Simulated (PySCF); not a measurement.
Compound: carbamyl fluoride, CH₂FNO.
Numbering: `[NH2:1][C:2](=[O:3])[F:4]` (hydrogens: H5, H6 on N1)

Geometry (PBE0-D3(BJ)/def2-SVP, Å), atoms numbered from 1 in this order:
```
atom  x, y, z in Å
N1    -0.6701   -0.1136    0.1715
C2     0.6071    0.1858   -0.1341
O3     1.1885    1.2081    0.0362
F4     1.1967   -0.8825   -0.6983
H5    -1.2408    0.5986    0.6021
H6    -1.0565   -1.0253   -0.0230
```

Computed with PySCF at PBE0/pcSseg-1, non-relativistic, on one gas-phase PBE0-D3(BJ)/def2-SVP geometry that isn't relaxed in the solvent. The solvent is an IEF-PCM continuum (van der Waals radii × 1.2). The model holds no explicit solvent molecules, cavitation or dispersion.

```
run  E − E(gas) (kcal/mol)  HOMO (eV)  HOMO–LUMO gap (eV)  dipole (D)
gas                   0.00      -8.69                9.68        4.06
  P                  -3.49      -8.59                9.73        4.42
  Q                  -3.97      -8.58                9.71        4.46
```

Problem. The runs were made in benzene and cyclohexane. Which run belongs to which solvent?

Solution. P = cyclohexane, Q = benzene. The dielectric constants are 2.017 (cyclohexane), 2.271 (benzene), and the energy falls further as ε rises. In this model the ground state sees the solvent through ε alone.

Problem. How constant is the ratio of the lowering to (ε − 1)/(2ε + 1)?

Solution. 
```json
{"solvent": "cyclohexane", "(ε − 1)/(2ε + 1)": "0.202", "E − E(gas) (kcal/mol)": "-3.49", "ratio (kcal/mol)": "-17.3", "polarisation term (kcal/mol)": "-3.74"}
{"solvent": "benzene", "(ε − 1)/(2ε + 1)": "0.229", "E − E(gas) (kcal/mol)": "-3.97", "ratio (kcal/mol)": "-17.3", "polarisation term (kcal/mol)": "-4.29"}
```

The ratio changes by +0.1 % in size from cyclohexane to benzene. The polarisation term is half the interaction of the solute with the induced surface charges.

Run times: 3 timed runs behind this (PBE0/pcSseg-1 NMR shielding; inputs of 6 atoms) took 2.1 to 3.4 s of wall time each, on one thread of Arm Neoverse V1. The hosts were shared, so the times are rough.
